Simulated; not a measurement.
**Nudged elastic band run: C2H4FNO**

input.yaml

```yaml
crystal:
  periodic: [false, false, false]
  atoms:
    - { symbol: O, position_ang: [-0.171324, 0.350024, 1.963691] }
    - { symbol: C, position_ang: [-0.524732, 0.074294, 0.629824] }
    - { symbol: "N", position_ang: [0.60214, 0.334683, -0.264055] }
    - { symbol: C, position_ang: [0.73088, -0.310794, -1.337805] }
    - { symbol: F, position_ang: [-0.131862, -1.280454, -1.777178] }
    - { symbol: H, position_ang: [0.255639, 1.231195, 1.947003] }
    - { symbol: H, position_ang: [-1.37573, 0.706829, 0.26785] }
    - { symbol: H, position_ang: [-0.856271, -0.985676, 0.605195] }
    - { symbol: H, position_ang: [1.559861, -0.166502, -2.051825] }
basis:
  gaussian: { orbitals: cc-pVDZ }
hamiltonian:
  xc: pbe
neb:
  order_check: false
  images: 7
  f_tol: 0.03
  max_iterations: 58
  final_atoms:
    - { symbol: O, position_ang: [0.11542476, 0.24317049, 1.56735695] }
    - { symbol: C, position_ang: [-0.84316245, -0.10676847, 0.59527434] }
    - { symbol: "N", position_ang: [-0.37568968, -0.57965429, -0.70142694] }
    - { symbol: C, position_ang: [0.72939261, -0.26785573, -1.2078504] }
    - { symbol: F, position_ang: [1.68169721, 0.57173862, -0.642943] }
    - { symbol: H, position_ang: [0.70039345, 0.91424483, 1.16171899] }
    - { symbol: H, position_ang: [-1.56167604, 0.72148454, 0.36155149] }
    - { symbol: H, position_ang: [-1.43998225, -0.92744099, 1.04265319] }
    - { symbol: H, position_ang: [1.08220338, -0.61532, -2.1936346] }
  initial_path:
    images:
      - { positions_ang: [[-0.171324, 0.350024, 1.963691], [-0.524732, 0.074294, 0.629824], [0.60214, 0.334683, -0.264055], [0.73088, -0.310794, -1.337805], [-0.131862, -1.280454, -1.777178], [0.255639, 1.231195, 1.947003], [-1.37573, 0.706829, 0.26785], [-0.856271, -0.985676, 0.605195], [1.559861, -0.166502, -2.051825]] }
      - { positions_ang: [[-0.24642036, 0.47268817, 1.88059907], [-0.51718335, 0.00599754, 0.64198878], [0.64275393, 0.17462758, -0.19916754], [0.73904548, -0.29383179, -1.32316486], [-0.22205277, -0.95932454, -1.80045718], [0.28584849, 1.24058939, 1.83753756], [-1.34881586, 0.52574706, 0.19088155], [-0.81168245, -1.01322636, 0.76174188], [1.5671079, -0.19966805, -2.00725927]] }
      - { positions_ang: [[-0.32151672, 0.59535234, 1.79750714], [-0.5096347, -0.06229892, 0.65415357], [0.68336786, 0.01457217, -0.13428008], [0.74721095, -0.27686958, -1.30852472], [-0.31224354, -0.63819508, -1.82373636], [0.31605797, 1.24998378, 1.72807213], [-1.32190173, 0.34466512, 0.1139131], [-0.76709389, -1.04077673, 0.91828876], [1.57435479, -0.23283409, -1.96269353]] }
      - { positions_ang: [[-0.39661308, 0.71801651, 1.71441521], [-0.50208605, -0.13059538, 0.66631835], [0.72398179, -0.14548325, -0.06939263], [0.75537643, -0.25990737, -1.29388458], [-0.4024343, -0.31706562, -1.84701553], [0.34626746, 1.25937817, 1.61860669], [-1.29498759, 0.16358318, 0.03694464], [-0.72250534, -1.06832709, 1.07483565], [1.58160169, -0.26600014, -1.9181278]] }
      - { positions_ang: [[-0.47170944, 0.84068068, 1.63132328], [-0.4945374, -0.19889185, 0.67848313], [0.76459572, -0.30553866, -0.00450517], [0.7635419, -0.24294517, -1.27924444], [-0.49262507, 0.00406384, -1.87029471], [0.37647694, 1.26877255, 1.50914125], [-1.26807345, -0.01749876, -0.04002381], [-0.67791679, -1.09587745, 1.23138253], [1.58884858, -0.29916619, -1.87356206]] }
      - { positions_ang: [[-0.32492589, 0.69130313, 1.6153317], [-0.58169366, -0.175861, 0.65768093], [0.47952437, -0.37406757, -0.17873561], [0.75500458, -0.24917281, -1.26139593], [0.0509555, 0.14598253, -1.56345678], [0.45745607, 1.18014062, 1.42228569], [-1.3414741, 0.16724707, 0.06037001], [-0.86843315, -1.05376834, 1.18420019], [1.46218728, -0.37820464, -1.9535802]] }
      - { positions_ang: [[-0.17814234, 0.54192558, 1.59934011], [-0.66884993, -0.15283016, 0.63687874], [0.19445302, -0.44259648, -0.35296605], [0.74646726, -0.25540045, -1.24354742], [0.59453607, 0.28790123, -1.25661886], [0.5384352, 1.09150869, 1.33543012], [-1.41487475, 0.35199289, 0.16076384], [-1.05894952, -1.01165922, 1.13701786], [1.33552598, -0.4572431, -2.03359833]] }
      - { positions_ang: [[-0.03135879, 0.39254804, 1.58334853], [-0.75600619, -0.12979931, 0.61607654], [-0.09061833, -0.51112538, -0.5271965], [0.73792994, -0.26162809, -1.22569891], [1.13811664, 0.42981993, -0.94978093], [0.61941432, 1.00287676, 1.24857455], [-1.48827539, 0.53673871, 0.26115766], [-1.24946588, -0.9695501, 1.08983552], [1.20886468, -0.53628155, -2.11361647]] }
      - { positions_ang: [[0.11542476, 0.24317049, 1.56735695], [-0.84316245, -0.10676847, 0.59527434], [-0.37568968, -0.57965429, -0.70142694], [0.72939261, -0.26785573, -1.2078504], [1.68169721, 0.57173862, -0.642943], [0.70039345, 0.91424483, 1.16171899], [-1.56167604, 0.72148454, 0.36155149], [-1.43998225, -0.92744099, 1.04265319], [1.08220338, -0.61532, -2.1936346]] }
```

Run as:

```bash
$ dft run input.yaml --threads 1 --pin off --max-ram 2048MiB --backend cpu --events-out ev --progress --plain --runs-dir out
```

Output, in part (warnings, iteration lines, the closing report on the highest movable image, with atoms numbered from 0):

```
NEB end point (image 0): max|allowed force component| = 4.048e-3 eV/Å (the criterion of neb.relax_end_points is 1.000e-2)
NEB end point (image 8): max|allowed force component| = 1.082e-2 eV/Å (the criterion of neb.relax_end_points is 1.000e-2)
NEB iter   1: max|band force component| = 7.526e2 eV/Å  barrier→ = 136.0038 eV  barrier← = 136.0101 eV  Δτ_max = 0.1928 Å  (253 SCF iters)
NEB iter   2: max|band force component| = 3.240e2 eV/Å  barrier→ = 63.6457 eV  barrier← = 63.6520 eV  Δτ_max = 0.2000 Å  (229 SCF iters)
NEB iter   3: max|band force component| = 1.709e2 eV/Å  barrier→ = 29.9134 eV  barrier← = 29.9197 eV  Δτ_max = 0.1972 Å  (245 SCF iters)
NEB iter   4: max|band force component| = 9.001e1 eV/Å  barrier→ = 14.8994 eV  barrier← = 14.9057 eV  Δτ_max = 0.1907 Å  (244 SCF iters)
NEB iter   5: max|band force component| = 4.366e1 eV/Å  barrier→ = 6.6035 eV  barrier← = 6.6099 eV  Δτ_max = 0.1788 Å  (242 SCF iters)
NEB iter   6: max|band force component| = 2.049e1 eV/Å  barrier→ = 2.5953 eV  barrier← = 2.6016 eV  Δτ_max = 0.1979 Å  (228 SCF iters)
NEB iter   7: max|band force component| = 8.638e0 eV/Å  barrier→ = 0.8730 eV  barrier← = 0.8793 eV  Δτ_max = 0.1977 Å  (233 SCF iters)
NEB iter   8: max|band force component| = 1.541e1 eV/Å  barrier→ = 2.3279 eV  barrier← = 2.3342 eV  Δτ_max = 0.1009 Å  (219 SCF iters)
NEB iter   9: max|band force component| = 3.265e0 eV/Å  barrier→ = 0.4247 eV  barrier← = 0.4310 eV  Δτ_max = 0.1959 Å  (221 SCF iters)
NEB iter  10: max|band force component| = 2.389e0 eV/Å  barrier→ = 0.2069 eV  barrier← = 0.2132 eV  Δτ_max = 0.1182 Å  (223 SCF iters)
NEB iter  11: max|band force component| = 1.645e0 eV/Å  barrier→ = 0.2491 eV  barrier← = 0.2554 eV  Δτ_max = 0.1924 Å  (215 SCF iters)
NEB iter  12: max|band force component| = 2.372e0 eV/Å  barrier→ = 0.5632 eV  barrier← = 0.5695 eV  Δτ_max = 0.1038 Å  (222 SCF iters)
NEB iter  13: max|band force component| = 1.464e0 eV/Å  barrier→ = 0.2343 eV  barrier← = 0.2406 eV  Δτ_max = 0.1001 Å  (222 SCF iters)
NEB iter  14: max|band force component| = 7.950e-1 eV/Å  barrier→ = 0.1254 eV  barrier← = 0.1317 eV  Δτ_max = 0.0995 Å  (213 SCF iters)
NEB iter  15: max|band force component| = 1.841e-1 eV/Å  barrier→ = 0.1253 eV  barrier← = 0.1316 eV  CI = image 5  Δτ_max = 0.0440 Å  (220 SCF iters)
NEB iter  16: max|band force component| = 8.254e-2 eV/Å  barrier→ = 0.1263 eV  barrier← = 0.1326 eV  CI = image 5  Δτ_max = 0.0282 Å  (218 SCF iters)
NEB iter  17: max|band force component| = 8.641e-2 eV/Å  barrier→ = 0.1264 eV  barrier← = 0.1328 eV  CI = image 5  Δτ_max = 0.0070 Å  (222 SCF iters)
NEB iter  18: max|band force component| = 3.962e-2 eV/Å  barrier→ = 0.1264 eV  barrier← = 0.1328 eV  CI = image 5  Δτ_max = 0.0046 Å  (213 SCF iters)
NEB iter  19: max|band force component| = 1.018e-2 eV/Å  barrier→ = 0.1264 eV  barrier← = 0.1327 eV  CI = image 5  Δτ_max = 0.0000 Å  (391 SCF iters)
Total energy: -8383.33277712 eV, -308.0817971322 hartree
Atom 0 at    -0.070750     0.647192     1.663165 Å, force     0.001390     0.002654     0.006868 eV/Å
Atom 1 at    -0.562301    -0.291106     0.730640 Å, force     0.002015    -0.006253    -0.007411 eV/Å
Atom 2 at     0.518689    -0.828429    -0.125015 Å, force    -0.001607     0.002836     0.004107 eV/Å
Atom 3 at     0.754144    -0.262568    -1.225926 Å, force     0.001981    -0.007414    -0.001143 eV/Å
Atom 4 at     0.082112     0.834587    -1.719812 Å, force    -0.002686     0.005665    -0.001921 eV/Å
Atom 5 at     0.165295     1.448187     1.153591 Å, force     0.000082     0.000180    -0.002356 eV/Å
Atom 6 at    -1.391923     0.121962     0.108558 Å, force    -0.000692     0.001300     0.000143 eV/Å
Atom 7 at    -0.949216    -1.137987     1.329177 Å, force    -0.000518    -0.000000     0.000566 eV/Å
Atom 8 at     1.542553    -0.578240    -1.931677 Å, force     0.000035     0.001032     0.001147 eV/Å
Dipole moment:    -0.013725     0.138482    -0.303992 e Å
```

The run converged. A vibrational analysis at the climbing image gives one clearly imaginary mode, 90i cm⁻¹: a first-order saddle point.

Final band (atoms are numbered from 1 in the order of the input):

| image | path coordinate (Å) | energy (kcal/mol) | dihedral O1–C2–N3–C4 (°) |
| --- | --- | --- | --- |
| 0 | 0.00 | 0.0 | 151 |
| 1 | 0.62 | 0.2 | 176 |
| 2 | 1.25 | 0.6 | -161 |
| 3 | 1.87 | 1.2 | -138 |
| 4 | 2.49 | 2.3 | -115 |
| 5 | 3.12 | 2.9 | -93 |
| 6 | 3.68 | 2.1 | -72 |
| 7 | 4.24 | 0.5 | -49 |
| 8 | 4.80 | -0.1 | -27 |

Run time: 5.8 min on 1 thread of Arm Neoverse V1, on a shared host, peak memory 0.12 GiB.
